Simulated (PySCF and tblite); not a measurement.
Results of a calculation; reference values are marked as such.
C3H7F, numbered as in [CH3:1][CH2:2][CH2:3][F:4]. Conformers came from 90 starts (ETKDG and KDG, MMFF94s, GFN2-xTB); geometries are PBE0-D3(BJ)/def2-SVP. Free energies are CAM-B3LYP-D3(BJ)/def2-TZVP (IEF-PCM, chloroform) single points with GFN2-xTB rigid-rotor and vibrational terms (modes under about 100 cm⁻¹ blended into free rotors). Symmetry numbers and mirror images are counted. Conformers within 3 kcal/mol (GFN2-xTB free energy) were kept, 8 at most. GIAO shieldings: wB97X-D/pcSseg-1 (IEF-PCM, chloroform). Shifts are against TMS (¹H), TMS (¹³C), CFCl3 (¹⁹F) at the same level. (PySCF 2.14, tblite 0.8.)

Torsions listed: C1–C2–C3–F4. Of a mirror pair one member is shown.

```tsv
conformer	shape	point group	mirror pair	ΔE(DFT)	Δ(G−E) at 330 K	δ F4 (ppm)
1	-60°	C1	yes	0.00	0.00	-242.8
2	180°	Cs	no	0.16	-0.05	-232.0
```

Energies in kcal/mol; the thermal term leaves out symmetry numbers and mirror images.

Work out the weights at 330 K and the ¹⁹F shift of F4 under fast exchange.

RT = 0.656 kcal/mol. Each conformer gets RT ln(σ/g), with σ the rotational symmetry number and g = 2 for a mirror pair: 1: σ = 1, g = 2, G = 0.00 + 0.00 − 0.45 = -0.45, 0.00 above the lowest, exp(−ΔG/RT) = 1.000; 2: σ = 1, g = 1, G = 0.16 − 0.05 + 0.00 = 0.11, 0.56 above the lowest, exp(−ΔG/RT) = 0.423. The sum is 1.423, so the weights are 70.2, 29.8 %. The averaged shift is -239.6 ppm. At 298.15 K it is -239.6 ppm. At 298.15 K the leading conformer alone gives -242.8 ppm and bare DFT energies give -238.1 ppm.

Unscaled ¹⁹F shifts at such levels can be off by tens of ppm; differences between conformers or isomers are more reliable.

Run time: the run behind this (11 atoms in its input) took 73 s of wall time on one thread of Arm Neoverse V1. The host was shared, so the time is rough.
